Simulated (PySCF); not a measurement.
Bonds (- single, = double, # triple, : aromatic): C1-C2, C2-P3, P3-C4, C4-C5. C1 carries H6, H7, H8; C2 carries H9, H10; P3 carries H11; C4 carries H12, H13; C5 carries H14, H15, H16.

Geometry: PBE0-D3(BJ)/def2-SVP; GIAO shifts from PySCF 2.14.0 with density-fitted response routines, gas phase, non-relativistic, averaged over equivalent atoms.

At PBE0/cc-pVDZ (129 basis functions, 12 s wall time on 1 thread of an Arm Neoverse V1, shared host):
```tsv
atoms	δ (ppm)
C2/C4	22.0
C1/C5	14.1
P3	-65.9
H11	2.72
H9/H10/H12/H13	1.44
H6/H7/H8/H14/H15/H16	1.08
```

Scale: ¹³C (σref 196.75) and ¹H (σref 31.29) vs TMS; ³¹P (σref 389.39) against H3PO4 (reference shieldings calculated alike).

Q: Predict the values at PBE0/IGLO-III on the same geometry.

A: 
| atoms | δ at PBE0/IGLO-III | change |
| --- | --- | --- |
| C2/C4 | 22.2 | +0.2 |
| C1/C5 | 13.4 | -0.7 |
| P3 | -74.6 | -8.7 |
| H11 | 2.98 | +0.26 |
| H9/H10/H12/H13 | 1.59 | +0.15 |
| H6/H7/H8/H14/H15/H16 | 1.14 | +0.06 |

δ = σ(ref) − σ, references computed at the same level: ¹³C (σref 183.78) and ¹H (σref 31.37) vs TMS; H3PO4 for ³¹P (σref 306.76).

The largest change is at P3 (phosphorus bonded to 2 C, H). Cost: 294 basis functions, 39 s wall time on 1 thread of an Arm Neoverse V1, shared host.

Experimental scales use liquid or dissolved standards, which lie at an offset from isolated H3PO4.
